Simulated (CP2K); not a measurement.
# C3H6O (propionaldehyde): B3LYP/6-31G(d) (spherical functions)

What is the vertical ionisation energy of C3H6O (propionaldehyde) at B3LYP/6-31G* (spherical functions)? 

The calculation is run with CP2K 2026.2.

1 further run of the same task is left out (set aside as unsound or not needed).

### Step 1. The system as given

The species is C3H6O (10 atoms), meant as a singlet with charge 0. As SMILES, `CCC=O`. Geometry: relaxed at PBE0-D4/def2-TZVP. This is one conformer, not always the lowest.

Bond lengths: C1–C2 1.524 Å, C2–C3 1.499 Å, C3–O4 1.200 Å, C1–H5 1.091 Å, C1–H6 1.093 Å, C1–H7 1.092 Å, C2–H8 1.091 Å, C2–H9 1.098 Å, C3–H10 1.115 Å. Some angles: C1–C2–C3 111.5°, C2–C3–O4 125.2°, C1–C2–H8 112.1°, C1–C2–H9 109.4°, C3–C2–H8 108.7°, C3–C2–H9 106.9°, C2–C1–H5 110.8°, C2–C1–H6 111.3°, C2–C1–H7 111.1°, C2–C3–H10 114.5°.

### Step 2. A single-point energy at B3LYP/6-31G(d) (spherical functions)

job.inp reads:

```
&GLOBAL
  PROJECT_NAME job
  RUN_TYPE ENERGY
  PRINT_LEVEL MEDIUM
&END GLOBAL

&FORCE_EVAL
  METHOD Quickstep
  &DFT
    BASIS_SET_FILE_NAME ./6_31gs.basis
    POTENTIAL_FILE_NAME POTENTIAL
    CHARGE 0
    MULTIPLICITY 1
    &QS
      METHOD GAPW
      EPS_DEFAULT 1.0E-10
    &END QS
    &MGRID
      CUTOFF 280
      REL_CUTOFF 50
      NGRIDS 4
    &END MGRID
    &POISSON
      PERIODIC NONE
      POISSON_SOLVER MULTIPOLE
    &END POISSON
    &SCF
      SCF_GUESS ATOMIC
      EPS_SCF 1.0E-07
      MAX_SCF 150
      ADDED_MOS 5
      &DIAGONALIZATION
        ALGORITHM STANDARD
      &END DIAGONALIZATION
      &MIXING
        METHOD DIRECT_P_MIXING
        ALPHA 0.4
      &END MIXING
    &END SCF
    &XC
      &XC_FUNCTIONAL
        &HYB_GGA_XC_B3LYP
        &END HYB_GGA_XC_B3LYP
      &END XC_FUNCTIONAL
      &HF
        FRACTION 0.2
        &SCREENING
          EPS_SCHWARZ 1.0E-10
          SCREEN_ON_INITIAL_P F
        &END SCREENING
        &INTERACTION_POTENTIAL
          POTENTIAL_TYPE COULOMB
        &END INTERACTION_POTENTIAL
        &MEMORY
          MAX_MEMORY 1050
        &END MEMORY
      &END HF
    &END XC
    &PRINT
      &MOMENTS
        PERIODIC F
        REFERENCE COM
        MAX_MOMENT 1
      &END MOMENTS
      &MO ON
        ENERGIES T
        OCCUPATION_NUMBERS T
        NDIGITS 6
        &EACH
          QS_SCF 0
        &END EACH
        ADD_LAST NUMERIC
      &END MO
      &LOWDIN ON
      &END LOWDIN
      &HIRSHFELD OFF
      &END HIRSHFELD
    &END PRINT
  &END DFT
  &SUBSYS
    &CELL
      ABC [angstrom] 10 9.6 10.8
      PERIODIC NONE
    &END CELL
    &COORD
      UNIT bohr
      C     -1.3373592     1.0418249     1.3880416
      C      0.0188784    -1.1552274     0.1120797
      C      1.7095029    -0.2610846    -1.9772015
      O      1.6570252    -1.0145184    -4.1148030
      H     -2.4400333     0.3841057     3.0008662
      H      0.0048755     2.4520141     2.0788121
      H     -2.6253965     1.9813211     0.0777055
      H     -1.3000749    -2.5448564    -0.6518421
      H      1.2285487    -2.1151893     1.4972678
      H      3.0840708     1.2315723    -1.4109073
    &END COORD
    &TOPOLOGY
      &CENTER_COORDINATES
      &END CENTER_COORDINATES
    &END TOPOLOGY
    &KIND C
      BASIS_SET 6-31Gs
      POTENTIAL ALL
      LEBEDEV_GRID 194
      RADIAL_GRID 100
    &END KIND
    &KIND O
      BASIS_SET 6-31Gs
      POTENTIAL ALL
      LEBEDEV_GRID 194
      RADIAL_GRID 100
    &END KIND
    &KIND H
      BASIS_SET 6-31Gs
      POTENTIAL ALL
      LEBEDEV_GRID 194
      RADIAL_GRID 100
    &END KIND
  &END SUBSYS
&END FORCE_EVAL
```

Launch:

```sh
$ OMP_NUM_THREADS=1 cp2k.psmp -i job.inp -o job.out
```

What it wrote, shortened:

```text
CP2K| version string:                                       CP2K version 2026.2
[...]
 GLOBAL| Method name                                                        CP2K
[...]
 GLOBAL| Run type                                                         ENERGY
[...]
 DFT| Spin restricted Kohn-Sham (RKS) calculation                            RKS
 DFT| Multiplicity                                                             1
[...]
 DFT| Charge                                                                   0
[...]
 FUNCTIONAL| HYB_GGA_XC_B3LYP:
[...]
 QS| Method:                                                                GAPW
[...]
 QS| Density cutoff [a.u.]:                                                140.0
[...]
 QS| Relative density cutoff [a.u.]:                                        25.0
[...]
                             - Atoms:                                         10
[...]
                             - Spherical basis functions:                     68
[...]
 Number of electrons:                                                         32
[...]
     1 P_Mix/Diag. 0.40E+00    4.7     0.53273439      -193.8066266506 -1.94E+02
[...]
    16 DIIS/Diag.  0.32E-07    2.5     0.00000002      -193.1384556709 -8.53E-14
  *** SCF run converged in    16 steps ***
[...]
  Overlap energy of the core charge distribution:               0.00000716201059
  Self energy of the core charge distribution:               -168.71120383823850
  Core Hamiltonian energy:                                    -25.23316870518327
  Hartree energy:                                              59.56795926552017
  Exchange-correlation energy:                                 -9.33604600613486
  Hartree-Fock Exchange energy:                                -5.18404193667304
[...]
                     Mulliken Population Analysis
 #  Atom  Element  Kind  Atomic population                           Net charge
       1     C        1          6.459783                             -0.459783
       2     C        1          6.323485                             -0.323485
       3     C        1          5.757860                              0.242140
       4     O        2          8.352861                             -0.352861
       5     H        3          0.838389                              0.161611
       6     H        3          0.846905                              0.153095
       7     H        3          0.836645                              0.163355
       8     H        3          0.833322                              0.166678
       9     H        3          0.839777                              0.160223
      10     H        3          0.910971                              0.089029
 # Total charge                             32.000000                  0.000000
[...]
  Dipole moment [Debye]
    X= -0.4234935E+00 Y=  0.5773303E+00 Z=  0.2603828E+01  Total=      2.7004774
 ENERGY| Total FORCE_EVAL ( QS ) energy [hartree]           -193.138455670871480
[...]
```

Run time: 44 s. Hardware: 1 thread of Arm Neoverse N1, shared host; peak memory 0.64 GiB.

### Step 3. The doublet cation, same level

qs.inp reads:

```
&GLOBAL
   PROJECT_NAME qs
   RUN_TYPE ENERGY
   PRINT_LEVEL MEDIUM
&END GLOBAL

&FORCE_EVAL
   METHOD QS
   &DFT
      BASIS_SET_FILE_NAME ./6_31gs.basis
      POTENTIAL_FILE_NAME POTENTIAL
      CHARGE 1
      MULTIPLICITY 2
      UKS T
      &QS
         METHOD GAPW
         EPS_DEFAULT 1.0E-10
      &END QS
      &MGRID
         CUTOFF 280
         REL_CUTOFF 50
         NGRIDS 4
      &END MGRID
      &POISSON
         PERIODIC NONE
         POISSON_SOLVER MULTIPOLE
      &END POISSON
      &SCF
         SCF_GUESS ATOMIC
         EPS_SCF 1.0E-07
         MAX_SCF 100
         ADDED_MOS 5
         &DIAGONALIZATION
            ALGORITHM STANDARD
         &END DIAGONALIZATION
         &MIXING
            METHOD DIRECT_P_MIXING
            ALPHA 0.4
         &END MIXING
      &END SCF
      &XC
         &XC_FUNCTIONAL
            &HYB_GGA_XC_B3LYP
            &END HYB_GGA_XC_B3LYP
         &END XC_FUNCTIONAL
         &HF
            FRACTION 0.2
            &SCREENING
               EPS_SCHWARZ 1.0E-10
            &END SCREENING
            &MEMORY
               MAX_MEMORY 1050
            &END MEMORY
         &END HF
      &END XC
      &PRINT
         &MOMENTS
            PERIODIC F
            REFERENCE COM
            MAX_MOMENT 1
         &END MOMENTS
         &MO ON
            ENERGIES T
            OCCUPATION_NUMBERS T
            NDIGITS 6
            &EACH
               QS_SCF 0
            &END EACH
            ADD_LAST NUMERIC
         &END MO
         &LOWDIN ON
         &END LOWDIN
         &HIRSHFELD OFF
         &END HIRSHFELD
      &END PRINT
   &END DFT
   &SUBSYS
      &CELL
         ABC 10 9.6 10.8
         PERIODIC NONE
      &END CELL
      &COORD
         C     -0.707700     0.551310     0.734520
         C      0.009990    -0.611320     0.059310
         C      0.904630    -0.138160    -1.046290
         O      0.876860    -0.536860    -2.177460
         H     -1.291210     0.203260     1.587990
         H      0.002580     1.297550     1.100060
         H     -1.389300     1.048470     0.041120
         H     -0.687970    -1.346680    -0.344940
         H      0.650120    -1.119310     0.792320
         H      1.632020     0.651720    -0.746620
      &END COORD
      &TOPOLOGY
         &CENTER_COORDINATES
         &END CENTER_COORDINATES
      &END TOPOLOGY
      &KIND C
         BASIS_SET 6-31Gs
         POTENTIAL ALL
         LEBEDEV_GRID 194
         RADIAL_GRID 100
      &END KIND
      &KIND O
         BASIS_SET 6-31Gs
         POTENTIAL ALL
         LEBEDEV_GRID 194
         RADIAL_GRID 100
      &END KIND
      &KIND H
         BASIS_SET 6-31Gs
         POTENTIAL ALL
         LEBEDEV_GRID 194
         RADIAL_GRID 100
      &END KIND
   &END SUBSYS
&END FORCE_EVAL
```

Launch:

```sh
$ OMP_NUM_THREADS=1 cp2k.psmp qs.inp > qs.out
```

What it wrote, shortened:

```text
CP2K| version string:                                       CP2K version 2026.2
[...]
 GLOBAL| Method name                                                        CP2K
[...]
 GLOBAL| Run type                                                         ENERGY
[...]
 DFT| Spin unrestricted (spin-polarized) Kohn-Sham calculation               UKS
 DFT| Multiplicity                                                             2
[...]
 DFT| Charge                                                                   1
[...]
 FUNCTIONAL| HYB_GGA_XC_B3LYP:
[...]
 QS| Method:                                                                GAPW
[...]
 QS| Density cutoff [a.u.]:                                                140.0
[...]
 QS| Relative density cutoff [a.u.]:                                        25.0
[...]
                             - Atoms:                                         10
[...]
                             - Spherical basis functions:                     68
[...]
 Number of electrons:                                                         16
[...]
     1 P_Mix/Diag. 0.40E+00    6.6     0.25073101      -189.9541603591 -1.90E+02
[...]
    26 DIIS/Diag.  0.87E-07    4.5     0.00000002      -192.7817814649 -8.24E-13
  *** SCF run converged in    26 steps ***
[...]
  Overlap energy of the core charge distribution:               0.00000716200924
  Self energy of the core charge distribution:               -168.71120383823850
  Core Hamiltonian energy:                                    -25.73436221622219
  Hartree energy:                                              60.03962727951245
  Exchange-correlation energy:                                 -9.02299536313255
  Hartree-Fock Exchange energy:                                -5.10980582727425
[...]
  Ideal and single determinant S**2 :                    0.750000       0.756382
[...]
  Dipole moment [Debye]
    X=  0.1103137E+01 Y=  0.4938833E+00 Z=  0.1269365E+01  Total=      1.7527462
 ENERGY| Total FORCE_EVAL ( QS ) energy [hartree]           -192.781781464877042
[...]
```

It took 2 min on 1 thread of Arm Neoverse N1, shared host; peak memory 0.78 GiB.

### Step 4. Summary of results

At B3LYP/6-31G* (spherical functions):

| quantity | value |
| --- | --- |
| singlet C3H6O: total energy | -193.13846 Eh |
| singlet C3H6O: dipole moment | 2.70 D |
| singlet C3H6O: HOMO energy | -6.80 eV |
| singlet C3H6O: LUMO energy | -0.50 eV |
| singlet C3H6O: HOMO–LUMO gap | 6.30 eV |
| doublet cation: total energy | -192.78178 Eh |
| doublet cation: HOMO energy (highest over α and β) | -15.59 eV |
| doublet cation: LUMO energy (lowest over α and β) | -12.56 eV |
| doublet cation: ⟨S²⟩ | 0.756 |
| vertical ionisation energy (to the doublet cation) | 9.706 eV |

The vertical ionisation energy comes to 9.71 eV (936 kJ/mol). The negative HOMO energy of the first species, 6.80 eV, lies 2.91 eV below that difference.
